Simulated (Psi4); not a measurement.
**CH3NaS (SMILES C[S][Na]): PBE0/cc-pCVQZ (density fitting, sweep point 7)**

What is the energy change on altering one bond length of CH3NaS at PBE0/cc-pCVQZ (density fitting, sweep point 7)? 

The calculation is run with Psi4 1.11.

### 1 Starting point

The species is CH3NaS (6 atoms), meant as a singlet with charge 0. SMILES: `C[S][Na]`. The coordinates come from a PBE0-D4/def2-TZVP relaxation.

Bond lengths: C1–S2 1.822 Å, S2–Na3 2.478 Å, C1–H4 1.092 Å, C1–H5 1.092 Å, C1–H6 1.092 Å. Angles: C1–S2–Na3 107.5°, S2–C1–H4 108.5°, S2–C1–H5 112.2°, S2–C1–H6 112.2°, H4–C1–H5 107.6°, H4–C1–H6 107.6°, H5–C1–H6 108.6°.

### 2 The energy at PBE0/cc-pCVQZ (density fitting, sweep point 7)

The input, calc.in:

```
memory 1.6 GB

molecule {
  0 1
  C     -0.413100     0.331700    -0.391900
  S     -0.168900    -1.222400     0.527100
  Na     2.035300    -1.083000     1.651500
  H     -1.385700     0.292700    -0.886900
  H      0.344900     0.476700    -1.165000
  H     -0.412500     1.204300     0.265200
  units angstrom
  symmetry c1
}

set basis cc-pCVQZ
set puream true
set scf_type df
set dft_radial_points 99
set dft_spherical_points 590

e_tot, wfn = energy("pbe0", return_wfn=True)
```

On the command line:

```bash
$ psi4 -n 1 calc.in calc.out
```

calc.out:

```text
[...]
  Running in c1 symmetry.
[...]
  Nuclear repulsion =  100.027039278188283
[...]
  Multiplicity = 1
[...]
  Nalpha       = 18
  Nbeta        = 18
[...]
    Number of basis functions: 392
[...]
   @DF-RKS iter   1:  -599.89468135333982   -2.98912e-01   1.99490e-03 DIIS/ADIIS
[...]
   @DF-RKS iter   9:  -600.17735771861874   -1.58450e-07   3.24022e-07 DIIS
[...]
    Orbital Energies [Eh]
    ---------------------
    Doubly Occupied:
       1A    -88.919373     2A    -38.573815     3A    -10.200247
       4A     -7.899826     5A     -5.836703     6A     -5.831492
       7A     -5.830097     8A     -2.277932     9A     -1.190997
      10A     -1.190356    11A     -1.188473    12A     -0.720320
      13A     -0.565582    14A     -0.389642    15A     -0.388882
      16A     -0.307548    17A     -0.190181    18A     -0.175693
[...]
  @DF-RKS Final Energy:  -600.17735771861874
   => Energetics <=
    Nuclear Repulsion Energy =            100.0270392781882833
    One-Electron Energy =               -1032.1482112437483920
    Two-Electron Energy =                 367.0638210873181606
    DFT Exchange-Correlation Energy =     -35.1200068403768526
    Empirical Dispersion Energy =           0.0000000000000000
    VV10 Nonlocal Energy =                  0.0000000000000000
    Total Energy =                       -600.1773577186187367
[...]
 Multipole Moments:
 ------------------------------------------------------------------------------------
     Multipole            Electronic (a.u.)      Nuclear  (a.u.)        Total (a.u.)
 ------------------------------------------------------------------------------------
 L = 1.  Multiply by 2.5417464519 to convert [e a0] to [Debye]
 Dipole X            :          6.9968989           -4.2214471            2.7754518
 Dipole Y            :         -4.0031683            4.4087439            0.4055756
 Dipole Z            :          5.8193799           -4.5197558            1.2996241
 Magnitude           :                                                    3.0913827
[...]
```

Wall time 80 s (1 thread of Intel Xeon Platinum 8259CL at 2.50GHz (Skylake/Cascade Lake), shared host); peak memory 1.7 GiB.

### 3 The distorted shape at the same level

The input, job.inp:

```
memory 1600 mb

molecule {
  0 1
  C      0.364956     0.362899     0.004088
  S      0.609156    -1.191201     0.923088
  Na     2.813356    -1.051801     2.047488
  H     -1.385700     0.292700    -0.886900
  H      1.122956     0.507899    -0.769012
  H      0.365556     1.235499     0.661188
  units angstrom
  symmetry c1
}

set {
  basis cc-pCVQZ
  puream true
  scf_type df
  dft_radial_points 99
  dft_spherical_points 590
}

e_tot = energy("pbe0")
```

On the command line:

```bash
$ psi4 job.inp job.out -n 1
```

job.out:

```text
[...]
  Running in c1 symmetry.
[...]
  Nuclear repulsion =   97.582993596831670
[...]
  Multiplicity = 1
[...]
  Nalpha       = 18
  Nbeta        = 18
[...]
    Number of basis functions: 392
[...]
   @DF-RKS iter   1:  -599.63904807696758   -2.45387e-01   2.16349e-03 DIIS/ADIIS
[...]
   @DF-RKS iter  10:  -600.05789663110795   -8.11403e-08   1.70334e-07 DIIS
[...]
    Orbital Energies [Eh]
    ---------------------
    Doubly Occupied:
       1A    -88.941449     2A    -38.591023     3A    -10.257728
       4A     -7.921243     5A     -5.858013     6A     -5.853470
       7A     -5.851153     8A     -2.294866     9A     -1.207846
      10A     -1.207221    11A     -1.205683    12A     -0.718107
      13A     -0.567484    14A     -0.402988    15A     -0.335931
      16A     -0.282549    17A     -0.193540    18A     -0.191412
[...]
  @DF-RKS Final Energy:  -600.05789663110795
   => Energetics <=
    Nuclear Repulsion Energy =             97.5829935968316704
    One-Electron Energy =               -1026.7067759476440187
    Two-Electron Energy =                 364.0504324446848727
    DFT Exchange-Correlation Energy =     -34.9845467249804472
    Empirical Dispersion Energy =           0.0000000000000000
    VV10 Nonlocal Energy =                  0.0000000000000000
    Total Energy =                       -600.0578966311079512
[...]
 Multipole Moments:
 ------------------------------------------------------------------------------------
     Multipole            Electronic (a.u.)      Nuclear  (a.u.)        Total (a.u.)
 ------------------------------------------------------------------------------------
 L = 1.  Multiply by 2.5417464519 to convert [e a0] to [Debye]
 Dipole X            :          8.3488164           -4.9295221            3.4192943
 Dipole Y            :         -4.2930683            4.3803510            0.0872827
 Dipole Z            :          6.6832296           -4.8801273            1.8031023
 Magnitude           :                                                    3.8665708
[...]
```

Run time: 83 s. Hardware: 1 thread of Intel Xeon Platinum 8259CL at 2.50GHz (Skylake/Cascade Lake), shared host; peak memory 1.7 GiB.

### 4 Results

At PBE0/cc-pCVQZ (density fitting, sweep point 7):

```
                                                         quantity          value
                                        first shape: total energy  -600.17736 Eh
                                       first shape: dipole moment         7.86 D
                                         first shape: HOMO energy       -4.78 eV
                                         first shape: LUMO energy       -1.62 eV
                                       first shape: HOMO–LUMO gap        3.16 eV
                                    distorted shape: total energy  -600.05790 Eh
                                   distorted shape: dipole moment         9.83 D
                                     distorted shape: HOMO energy       -5.21 eV
                                     distorted shape: LUMO energy       -1.85 eV
                                   distorted shape: HOMO–LUMO gap        3.36 eV
energy change with the C1–H4 bond stretched from 1.092 to 1.966 Å       3.251 eV
```

What this shows: One bond (distorted shape) is far stretched, which a spin-restricted single reference describes badly; a broken-symmetry solution may lie lower. With the C1–H4 bond stretched from 1.092 to 1.966 Å the energy rises by 3.25 eV (75 kcal/mol). The first shape isn't relaxed at this level, so the change isn't measured from a minimum. A restricted reference can't describe the breaking bond well at this length.
